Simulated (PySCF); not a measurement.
PySCF input:

```python
from pyscf import gto, scf, dft

mol = gto.M(
    atom='''
    C    -0.00000000    0.00000000   -0.00000000
    H     0.62054657    0.62688914    0.63896175
    H    -0.64285838   -0.62489528    0.61852983
    H     0.63693263   -0.63278043   -0.61664082
    H    -0.61462083    0.63078657   -0.64085076
    ''',
    basis='def2-tzvpd',
    charge=0,
    spin=2,
    verbose=4,
)

mf = dft.UKS(mol, xc='m062x').density_fit(auxbasis='def2-universal-jkfit')
mf.grids.level = 4
mf.conv_tol = 1e-9
mf.max_cycle = 100
mf.max_memory = 1500
mf.kernel()
if not mf.converged:
    mf = mf.newton()
    mf.kernel(mf.make_rdm1())
for _ in range(2):
    mo, _, stable, _ = mf.stability(return_status=True)
    if stable:
        break
    mf.kernel(mf.make_rdm1(mo, mf.mo_occ))
mf.analyze()
```

Q: What final total energy does it print?

A: -40.11648 Eh (M06-2X/def2-TZVPD).
